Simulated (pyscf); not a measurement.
A first-order saddle from PySCF, ωB97X-D3(BJ)/def2-SVP:

```xyz
12

C     -1.3674    -0.1212    -1.2456
C     -0.2386     0.0493    -0.2261
Si    -0.8924     0.4948     1.5222
H     -2.0651    -0.9199    -0.9443
H     -0.9733    -0.3853    -2.2406
H     -1.9549     0.8048    -1.3532
H      0.3661    -0.8686    -0.1417
H      0.4538     0.8518    -0.5348
H     -0.5561     1.4738     2.7686
H     -1.7065    -0.6075     2.1098
H     -1.8577     1.6107     1.1408
H      0.5509     0.2605     2.1711
```
Charge 0, spin multiplicity 2.

Surface: doublet, charge 0. Lowest wavenumbers (cm⁻¹): 405i, 133, 205, 256, 270.

Problem. Which two sides does it connect, and which bonds change?

Solution. H₃C–CH₂–SiH₃ + H atom (H•) <-> H₃C–CH₂–SiH₃ + H atom (H•), a substitution at Si read from left to right: H–Si broken and H–Si formed. At ωB97M-D3(BJ)/def2-TZVP it lies +0.47 eV from the left side and +0.47 eV from the right (each side as separated species at their lowest minima found). The same reactants have a lower exit, to H₃C–CH₂–SiH₂• + H₂ (barrier +0.20 eV at ωB97M-D3(BJ)/def2-TZVP, against +0.47 eV here). H₃C–CH₂–SiH₃ lies 0.56 eV over its isomer H₃C–SiH₂–CH₃ (electronic energy, ωB97M-D3(BJ)/def2-TZVP). This is the saddle that the search found; another between the same sides may lie lower. The angle at the attacked Si is 66° (front-side attack).
